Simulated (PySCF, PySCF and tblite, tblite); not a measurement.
# C5H8: conformers and averaged spectra, part 2 of 2

PySCF and tblite. Atoms count from 0.

### 10 Couplings, conformer 2: B3LYP/pcSseg-1+pcJ-1

The job: settings as JSON, then the geometry in Å.

```
{"job": {"xc": "B3LYP", "basis": {"default": "pcSseg-1", "H": "pcJ-1"}, "nuclei": ["H", "F", "P", "Si", "B"], "kind": "j"}, "charge": 0, "multiplicity": 1}
C      3.014257    -0.385158     0.209349
C      1.814389    -0.539162     0.271150
C      0.368851    -0.704960     0.343731
C     -0.405663     0.613477     0.264622
C     -1.908779     0.408481     0.343237
H      4.078390    -0.249216     0.154808
H      0.114301    -1.228519     1.282424
H      0.043216    -1.375374    -0.471422
H     -0.138936     1.127138    -0.673536
H     -0.067317     1.274226     1.079526
H     -2.270863    -0.228631    -0.479837
H     -2.447192     1.366079     0.283477
H     -2.199040    -0.077892     1.288538
```

Standard output:

```text
coarse grid: 10392 points
cycle   1  E = -195.1834243262  dE =  3.249e-01  |g| = 4.361e-01  |ddm| = 3.132e+00
cycle   2  E = -195.1792513131  dE =  4.173e-03  |g| = 4.559e-01  |ddm| = 8.431e-01
cycle   3  E = -195.2351189748  dE = -5.587e-02  |g| = 4.160e-02  |ddm| = 4.113e-01
cycle   4  E = -195.2354356487  dE = -3.167e-04  |g| = 2.048e-02  |ddm| = 5.081e-02
cycle   5  E = -195.2355326818  dE = -9.703e-05  |g| = 6.751e-03  |ddm| = 1.920e-02
cycle   6  E = -195.2355393898  dE = -6.708e-06  |g| = 4.136e-03  |ddm| = 6.822e-03
cycle   7  E = -195.2355437692  dE = -4.379e-06  |g| = 2.407e-04  |ddm| = 2.824e-03
final grid: 99016 points
cycle   8  E = -195.2781004419  dE = -3.038e-05  |g| = 4.895e-03  |ddm| = 2.330e-02
cycle   9  E = -195.2780980056  dE =  2.436e-06  |g| = 5.765e-03  |ddm| = 8.221e-03
cycle  10  E = -195.2781065499  dE = -8.544e-06  |g| = 7.625e-04  |ddm| = 4.640e-03
cycle  11  E = -195.2781066656  dE = -1.157e-07  |g| = 3.814e-04  |ddm| = 7.672e-04
cycle  12  E = -195.2781066981  dE = -3.250e-08  |g| = 1.194e-04  |ddm| = 3.051e-04
cycle  13  E = -195.2781067018  dE = -3.634e-09  |g| = 9.927e-06  |ddm| = 1.003e-04
cycle  14  E = -195.2781067018  dE = -2.001e-11  |g| = 3.023e-06  |ddm| = 9.603e-06
converged SCF energy = -195.2781067018

Indirect spin-spin couplings (Hz)
  i      j    bonds     total        FC       PSO       DSO        SD
  5 H    6 H    4     -4.274    -4.027     1.280    -1.527         -
  5 H    7 H    4     -4.275    -4.028     1.280    -1.527         -
  5 H   10 H    6     -0.159    -0.015     0.658    -0.802         -
  5 H   12 H    6     -0.159    -0.015     0.658    -0.802         -
  6 H    7 H    2    -19.125   -19.114     1.964    -1.975         -
  6 H    8 H    3     14.914    15.299     2.428    -2.813         -
  6 H    9 H    3      4.554     4.635     0.399    -0.481         -
  6 H   10 H    4     -0.373    -0.260     0.431    -0.544         -
  6 H   11 H    4     -0.504    -0.278     1.298    -1.524         -
  7 H    8 H    3      4.561     4.642     0.398    -0.479         -
  7 H    9 H    3     14.908    15.293     2.428    -2.813         -
  7 H   11 H    4     -0.506    -0.280     1.297    -1.523         -
  7 H   12 H    4     -0.374    -0.260     0.435    -0.549         -
  8 H    9 H    2    -15.185   -15.158     1.993    -2.020         -
  8 H   10 H    3      4.239     4.378     0.494    -0.633         -
  8 H   11 H    3      3.746     3.882     0.436    -0.572         -
  8 H   12 H    3     16.566    16.991     2.445    -2.870         -
  9 H   10 H    3     16.572    16.997     2.445    -2.870         -
  9 H   11 H    3      3.717     3.853     0.440    -0.576         -
  9 H   12 H    3      4.271     4.409     0.491    -0.629         -
 10 H   11 H    2    -14.552   -14.396     2.470    -2.626         -
 10 H   12 H    2    -13.717   -13.586     2.398    -2.529         -
 11 H   12 H    2    -14.551   -14.395     2.470    -2.626         -
```

Wall time 7.5 s (1 thread of AMD EPYC 9R45, shared host); peak memory 0.76 GiB.

This run: HOMO -7.37 eV, LUMO 0.84 eV; dipole 0.82 D.

### 11 The ensemble: properties at PBE0/pcSseg-1

The job: settings as JSON, then the geometry in Å.

```
{"job": {"study": "conf", "smiles": "C#CCCC", "search": {"seed": 4, "n_embed": 90, "ff_keep": 14, "window": 4.0, "nmax": 7, "temps": [250, 273.15, 298.15, 323.15, 373.15], "t_ref": 298.15, "order": 0.0005, "geom": true}, "level": {"nmr": {"xc": "PBE0", "basis": "pcSseg-1"}, "sp": {"xc": "PBE0", "basis": "def2-TZVP"}, "j": {"xc": "B3LYP", "basis": {"default": "pcSseg-1", "H": "pcJ-1"}, "nuclei": ["H", "F", "P", "Si", "B"], "top": 4}}, "kind": "conf"}, "charge": 0, "multiplicity": 1}
C      2.210620    -0.612141    -1.320001
C      1.539950    -0.265811    -0.372361
C      0.710960     0.135841     0.758180
C     -0.766818    -0.240723     0.599752
C     -1.443282     0.443729    -0.575719
H      2.810036    -0.918487    -2.156491
H      0.802933     1.227721     0.897042
H      1.116952    -0.323202     1.675327
H     -1.286236     0.016513     1.537416
H     -0.842858    -1.335277     0.492807
H     -2.495016     0.134019    -0.666758
H     -0.935660     0.198682    -1.521211
H     -1.425971     1.539622    -0.463307
```

Standard output:

```text
conformer  sym    E(xTB)   E(DFT)   G(298.15 K)  weight  dipole/D
    1     C1      0.000    0.000    0.000   0.6861    0.825
    2     Cs      0.001    0.090    0.463   0.3139    0.902

mean shielding (ppm) by class
class atoms           250 K   273.15 K   298.15 K   323.15 K   373.15 K
  0 C  0             109.64    109.642    109.644    109.645    109.647
  1 C  1             97.276     97.276     97.276     97.275     97.275
  2 C  2            162.112     162.11    162.109    162.108    162.107
  3 C  3            159.369    159.366    159.364    159.362    159.359
  4 C  4            169.627    169.624    169.622     169.62    169.617
  5 H  5             29.459     29.459     29.459     29.459     29.459
  6 H  6,7           29.168     29.169     29.169     29.169     29.169
  7 H  8,9           29.899     29.899     29.899     29.899     29.898
  8 H  10,11,12      30.224     30.224     30.224     30.224     30.225
```

It took 38 s on 1 thread of AMD EPYC 9R45, shared host. This counts the runs that the step sums up.

The search (ETKDG and KDG, MMFF94s, GFN2-xTB) embedded 90 structures, kept 2 distinct ones after the force field and 2 after xTB; 2 were carried on (window 4.0 kcal/mol at the search's own energies). Energies: PBE0/def2-TZVP with D3(BJ).

Conformer by conformer (298 K):

| no. | group | mirror pair | ΔE xTB | ΔE DFT | ΔG | weight (%) | μ (D) | C1–C2–C3–C4 (°) | A, B, C (GHz) |
| --- | --- | --- | --- | --- | --- | --- | --- | --- | --- |
| 1 | C1 | yes | 0.00 | 0.00 | 0.00 | 68.6 | 0.82 | -63 | 10.04, 3.13, 2.62 |
| 2 | Cs | no | 0.00 | 0.09 | 0.46 | 31.4 | 0.90 | -180 | 23.78, 2.22, 2.11 |

Energies in kcal/mol. ΔG holds xTB vibrations and rotation, symmetry numbers and mirror pairs.

Weights (%) by temperature:

```
no.  250 K  273 K  298 K  323 K  373 K
  1   68.9   68.7   68.6   68.5   68.4
  2   31.1   31.3   31.4   31.5   31.6
```

How the weights hang on the way they are made:

| scheme | 1 | 2 | mean μ (D) |
| --- | --- | --- | --- |
| DFT free energy | 69 | 31 | 0.85 |
| DFT energy, symmetry counted | 70 | 30 | 0.85 |
| DFT energy alone | 54 | 46 | 0.86 |
| xTB energy, symmetry counted | 67 | 33 | 0.85 |
| xTB free energy | 65 | 35 | 0.85 |
| lowest conformer only | 100 | 0 | 0.82 |
| equal weights | 50 | 50 | 0.86 |

Shifts against references run at the same level (1H TMS 31.27, 13C TMS 184.4 ppm of shielding), by class of atoms, at 298 K:

| atoms | environment | no. 1 | no. 2 | average |
| --- | --- | --- | --- | --- |
| C1 | alkyne carbon | 87.1 | 87.3 | 87.1 |
| C0 | terminal alkyne carbon | 75.2 | 73.8 | 74.8 |
| C3 | sp3 CH2 | 24.4 | 26.4 | 25.0 |
| C2 | propargylic sp3 CH2 | 22.0 | 23.0 | 22.3 |
| C4 | methyl carbon | 14.2 | 16.1 | 14.8 |
| H6, H7 | hydrogen on a propargylic sp3 CH2 | 2.16 | 1.97 | 2.10 |
| H5 | hydrogen on a terminal alkyne carbon | 1.81 | 1.80 | 1.81 |
| H8, H9 | hydrogen on an sp3 CH2 | 1.33 | 1.46 | 1.37 |
| H10, H11, H12 | hydrogen on a methyl carbon | 1.09 | 0.93 | 1.04 |

Couplings (Hz, B3LYP/pcSseg-1+pcJ-1; one pair named for each class), from conformers that hold 100 % of the weight:

```csv
pair,bonds,no. 1,no. 2,average
H6–H7,2,-19.4,-19.1,-19.3
H8–H9,2,-14.8,-15.2,-14.9
H10–H11,2,-14.3,-14.3,-14.3
H6–H9,3,9.8,4.6,8.2
H8–H10,3,8.1,8.2,8.2
H6–H8,3,3.6,14.9,7.1
H5–H6,4,-4.3,-4.3,-4.3
```

Effective distances for nuclear Overhauser effects, ⟨r⁻⁶⟩^(−1/6) over all pairs of two classes (Å): H6···H8 2.60; H8···H10 2.63; H6···H10 3.12.

### 12 Results

This closing draws on all 2 parts.

| quantity | value |
| --- | --- |
| conformers | 2; the first in weight is no. 1 (C1), 69 % at 298 K |
| root-mean-square dipole | 0.85 D |
| averaged 13C shifts (PBE0/pcSseg-1) | 87.1, 74.8, 25.0, 22.3, 14.8 ppm |
| averaged 1H shifts (PBE0/pcSseg-1) | 2.10, 1.81, 1.37, 1.04 ppm |

At 298 K conformer 1 holds 69 % of the ensemble (69 % at 250 K, 68 % at 373 K). Among conformers over 5 %, C4 differs by 2.0 ppm, while the average moves by 0.0 ppm from 250 to 373 K. Among vicinal couplings, H6–H8 differs most between the conformers listed (3.6 for no. 1, 14.9 for no. 2; average 7.1 Hz).
